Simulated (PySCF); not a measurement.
Gas-phase reaction: 2 SiHCl₂ + C₄H₆ (cyclic) = 2 Si + 2 CH₄ + 2 CCl₂

Computed with PySCF and rigid-rotor harmonic-oscillator thermochemistry at 1 bar. † marks an energy on the PBE0/def2-TZVP geometry and frequencies; other levels use their own. CCSD(T) freezes the core. 6-31G* has spherical d functions here. Open shells (unrestricted): SiHCl₂ (multiplicity 2), Si (multiplicity 3, electronic degeneracy 9); the rest are closed-shell singlets. Spin-orbit splitting is ignored; it lowers the true energy and changes the entropy of Si. B3LYP is the form with VWN-RPA correlation. SiHCl₂: computed as isolated molecules; such fragments, hydroxides, amides, oligomers or adducts are transient or little studied in the gas. CCSD(T) isn't extrapolated to the basis-set limit; its ΔH°(298 K) is 1273.9 kJ in def2-SVP and 1306.9 kJ in def2-TZVPP. The harmonic model lacks anharmonicity and excited electronic states, which grow with temperature; levels with a mode under 35 cm⁻¹ are left out. Warning, large T1 diagnostic: CCl₂ (CCSD(T)/def2-SVP†).

ΔH° and ΔS° at 298 K: B3LYP/6-31G* 1282 kJ, 385 J/K; B3LYP/def2-TZVP† 1303 kJ, 384 J/K; CCSD(T)/def2-SVP† 1274 kJ, 384 J/K.

### Question
With the heat capacities included, give log10 K (1 bar) at 500, 800, 1000, 1600, 1800 K from B3LYP/6-31G*, B3LYP/def2-TZVP†, CCSD(T)/def2-SVP†.

### Answer
```json
[
 {"T (K)": "500", "B3LYP/6-31G*": "-113.8", "B3LYP/def2-TZVP†": "-115.9", "CCSD(T)/def2-SVP†": "-112.9"},
 {"T (K)": "800", "B3LYP/6-31G*": "-63.5", "B3LYP/def2-TZVP†": "-64.9", "CCSD(T)/def2-SVP†": "-63.0"},
 {"T (K)": "1000", "B3LYP/6-31G*": "-46.8", "B3LYP/def2-TZVP†": "-47.9", "CCSD(T)/def2-SVP†": "-46.4"},
 {"T (K)": "1600", "B3LYP/6-31G*": "-22.0", "B3LYP/def2-TZVP†": "-22.7", "CCSD(T)/def2-SVP†": "-21.8"},
 {"T (K)": "1800", "B3LYP/6-31G*": "-17.4", "B3LYP/def2-TZVP†": "-18.1", "CCSD(T)/def2-SVP†": "-17.2"}
]
```
